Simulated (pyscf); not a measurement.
# Routes from O=Mo(=O)(OH)–Cl + hydrogen (H₂)

Candidate steps break at most two bonds and form at most two. Each was searched with GFN2-xTB (tblite) first. Optimised with ωB97X-D3(BJ)/def2-SVP in PySCF. Energies: ωB97M-D3(BJ)/def2-TZVP, eV, from the separated reactants, singlet surface; ΔG‡ with ideal gas, 1 atm, RRHO with modes under 100 cm⁻¹ raised to 100, one conformer, R ln 2 for chiral ones without a mode under 150 cm⁻¹.

```csv
products,type,ΔE‡,ΔE,ΔG‡ 298 K,ΔG‡ 900 K,ν‡ (cm⁻¹)
O=Mo(=O)(OH)–Cl + H₂,concerted two-bond exchange,1.46,0.00,1.87,2.82,1901i
O=MoH(OH)(OH)–Cl,addition across a multiple bond or ene-type step,1.64,+0.42,2.09,2.97,1650i
O=MoH(=O)–OH + HCl,four-centre exchange,1.66,–,2.05,2.87,716i
HO–Mo(OH)(OH)–Cl [singlet],addition of H₂ to two oxo oxygens (one H each),2.17,+0.54,2.59,3.47,1965i
```

Row 3: On the product side the descent ends in a complex (not fully relaxed), 0.22 eV under the separated products and 0.63 eV under the saddle at ωB97X-D3(BJ)/def2-TZVP. Row 4: On the product side the descent ends in a point that may be a rotor saddle (no frequency run), 0.22 eV over the lowest structure found and 1.35 eV under the saddle at ωB97X-D3(BJ)/def2-TZVP. That lowest structure, on which ΔE rests, keeps a small imaginary mode (27i cm⁻¹), so it is not a strict minimum either. 

The other spin state of HO–Mo(OH)(OH)–Cl [singlet] is not in these data. Plain bond fissions and candidates not yet searched are not listed, and one of them may be faster. Each barrier is that of the saddle found; lower ones may exist. The restricted singlet of this product is unstable towards spin polarisation, as is usual where a triplet lies low, so ΔE in row 4 is less safe. Elements past Kr carry the def2 core potentials, without spin-orbit coupling.
